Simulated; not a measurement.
The pair A = C2H4 (SMILES C=C) (first 6 atoms), B = C2H2 (SMILES C#C); geometry from B3LYP-D3(BJ)/def2-TZVP.
(charge 0, multiplicity 1):
```tsv
atom	x (Å)	y (Å)	z (Å)
C	-0.7172	-0.1881	-0.1177
C	0.6038	-0.0871	-0.1616
H	-1.3570	0.6850	-0.1639
H	-1.2126	-1.1480	-0.0357
H	1.2435	-0.9603	-0.1174
H	1.0992	0.8726	-0.2454
C	0.0642	0.1566	3.6156
C	0.1067	0.2554	4.8083
H	0.0266	0.0692	2.5545
H	0.1446	0.3427	5.8666
```

Correlated levels freeze the cores.

Programs: an electronic-structure code with Gaussian orbitals.

Total energies (hartree), monomers frozen at their geometry in the pair:

```json
[
 {"structure": "AB", "PBE/def2-TZVPPD": "-155.7559652", "B3LYP/def2-TZVPPD": "-155.9922926", "MP2/aug-cc-pVDZ": "-155.4226987"},
 {"structure": "A in the pair's basis", "PBE/def2-TZVPPD": "-78.5019079", "B3LYP/def2-TZVPPD": "-78.6256050", "MP2/aug-cc-pVDZ": "-78.3292718"},
 {"structure": "B in the pair's basis", "PBE/def2-TZVPPD": "-77.2522931", "B3LYP/def2-TZVPPD": "-77.3657864", "MP2/aug-cc-pVDZ": "-77.0913057"},
 {"structure": "A", "PBE/def2-TZVPPD": "-78.5018046", "B3LYP/def2-TZVPPD": "-78.6255104", "MP2/aug-cc-pVDZ": "-78.3280071"},
 {"structure": "B", "PBE/def2-TZVPPD": "-77.2522459", "B3LYP/def2-TZVPPD": "-77.3657499", "MP2/aug-cc-pVDZ": "-77.0906590"}
]
```

Question: Work out the interaction energy without and with the counterpoise correction, and the superposition error, for each level.

Answer: 
E(AB) − E(A) − E(B), times 627.509 kcal/mol, with the monomers in their own basis and then in the pair's basis:
- PBE/def2-TZVPPD: -1.20 uncorrected, -1.11 corrected; the monomers gain 0.09 kcal/mol from borrowed functions
- B3LYP/def2-TZVPPD: -0.65 uncorrected, -0.57 corrected; the monomers gain 0.08 kcal/mol from borrowed functions
- MP2/aug-cc-pVDZ: -2.53 uncorrected, -1.33 corrected; the monomers gain 1.20 kcal/mol from borrowed functions
